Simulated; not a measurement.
For Cu2Se in an ordered model cell (F-43m, No. 216; fcc Se with Cu on all octahedral and half of the tetrahedral sites, not the antifluorite structure), LDA (plane waves, PAW) gives:

```
Property                   Result
------------------  -------------
lattice constant a        5.626 Å
formation enthalpy  0.054 eV/atom
```

Problem. What does PBEsol (plane waves, PAW) give for the same quantities?

Solution. 
- lattice constant a: 5.692 Å (goes up by 1.2 %)
- formation enthalpy: 0.047 eV/atom (falls by 0.007 eV/atom)

Changes are worked out from the printed values.

Unless a cell is named, each level is at its own relaxed cell (LDA 14.84, PBEsol 15.37 Å³/atom).

Caveats: the positive formation enthalpies (against fcc Cu and trigonal Se, static lattice) belong to this arrangement of Cu and don't show that Cu2Se as such is unstable; the relaxation could not lower the start's symmetry, so the cell can be a saddle point above a distorted one (LDA, PBEsol). The program's density-functional and Hartree–Fock values are scalar-relativistic unless marked +SOC, with PAW data made under PBE.

The program is a first-principles code.
